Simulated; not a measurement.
Job for the program: R-CCSD(T)/cc-pVDZ on C2H4O (SMILES CC=O), a point of a torsion scan.

Input:
```yaml
crystal:
  periodic: [false, false, false]
  atoms:
    - {symbol: C, position_ang: [-0.63231492, -0.04973268, -0.12057165]}
    - {symbol: C, position_ang: [0.82065728, 0.08199194, 0.21390105]}
    - {symbol: O, position_ang: [1.25680059, 0.51800948, 1.24053638]}
    - {symbol: H, position_ang: [-0.94644733, 0.87480727, -0.60545675]}
    - {symbol: H, position_ang: [-1.22142029, -0.16411411, 0.78644485]}
    - {symbol: H, position_ang: [-0.80867204, -0.87690808, -0.80112774]}
    - {symbol: H, position_ang: [1.50033892, -0.23231926, -0.60383310]}
basis:
  gaussian:
    orbitals: cc-pVDZ
magnetization: {spin_polarized: false}
correlation: {method: ccsd_t, electrons: outside_noble_gas}
scf: {lower_state_search: off}
```

It printed:

```
WARN dft: RAYON_NUM_THREADS=1 ignored (pool sized by the plan → 1); use --threads N
Functional definition: HF
these checks for a lower state are left out or cut short: stability, starts, cluster_reference, orbital_swaps, neighbouring_geometries, increment
integrals: 0.03 GiB planned
561 factors; integrals over basis functions are off by at most 1.0e-3 eV
mean field: 0.09 GiB planned
mean field evaluation 1: about -4158.6835 eV, gradient 3.4e1 eV
mean field evaluation 2: about -4158.6860 eV, gradient 3.4e1 eV
mean field evaluation 4: about -4161.3175 eV, gradient 3.6e0 eV
mean field evaluation 8: about -4161.3766 eV, gradient 1.6e-1 eV
mean field -4161.37673791 eV, -152.9277744359 hartree, gradient 1.8e-6 eV, S^2 0.000000; 0 other end points of the search recorded, 0 dependent functions left out
3 core orbitals not correlated
reference -4161.37673791 eV, -152.9277744359 hartree; 9, 9 occupied and 50, 50 virtual orbitals, 561 factors
second order -12.40939005 eV of doubles, -0.00000000 eV of singles
coupled cluster: 0.12 GiB planned
cycle   1  -12.72156211 eV  change   -3.1e-1 eV  update   9.0e-2
cycle   2  -13.07963288 eV  change   -3.6e-1 eV  update   2.8e-2
cycle   3  -13.18498070 eV  change   -1.1e-1 eV  update   1.5e-2
cycle   4  -13.17948451 eV  change    5.5e-3 eV  update   3.7e-3
cycle   5  -13.17968966 eV  change   -2.1e-4 eV  update   1.5e-3
cycle   6  -13.18003493 eV  change   -3.5e-4 eV  update   4.3e-4
cycle   7  -13.17978583 eV  change    2.5e-4 eV  update   1.5e-4
cycle   8  -13.17976840 eV  change    1.7e-5 eV  update   4.8e-5
cycle   9  -13.17978147 eV  change   -1.3e-5 eV  update   1.7e-5
perturbative correction -0.39621964 eV, -0.0145608034 hartree
Total energy: -4174.95273903 eV, -153.4266832748 hartree
Checks for a lower state left out: stability, starts, cluster_reference, orbital_swaps, neighbouring_geometries, increment
```

The calculation finished and met its thresholds.

Cost: roughly 0.8 core-seconds.
